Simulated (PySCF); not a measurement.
SMILES [CH2]C(C)C, doublet (PBE0/def2-SVP optimised geometry):

```
13

C      0.105     0.813     1.242
C     -0.267     0.079     0.000
C      0.275    -1.350     0.000
C      0.153     0.841    -1.257
H      0.113     1.906     1.264
H      0.201     0.285     2.195
H     -1.377     0.002    -0.025
H     -0.063    -1.905    -0.889
H     -0.059    -1.906     0.890
H      1.377    -1.350     0.000
H     -0.187     0.323    -2.168
H     -0.271     1.857    -1.271
H      1.250     0.934    -1.310
```

Method: unrestricted PBE0/def2-TZVP (PySCF 2.14.0).

### Question
What are the frontier orbital energies (α orbitals alone; a β orbital can be the lowest empty one) and the dipole moment?

### Answer
HOMO-2 -9.51 eV, HOMO-1 -9.41 eV, HOMO -5.96 eV, LUMO 1.25 eV, LUMO+1 2.39 eV; dipole moment 0.33 D.

On the same geometry unrestricted PBE/def2-TZVP run with PySCF gives HOMO-2 -8.09 eV, HOMO-1 -8.04 eV, HOMO -4.60 eV, LUMO 0.46 eV, LUMO+1 1.56 eV; dipole moment 0.37 D.

Meta-Löwdin charges at PBE0/def2-TZVP: C1 -0.27, C2 -0.05, C3 -0.34, C4 -0.34, H5 0.12, H6 0.12, H7 0.11, H8 0.11, H9 0.11, H10 0.11, H11 0.11, H12 0.11, H13 0.11.
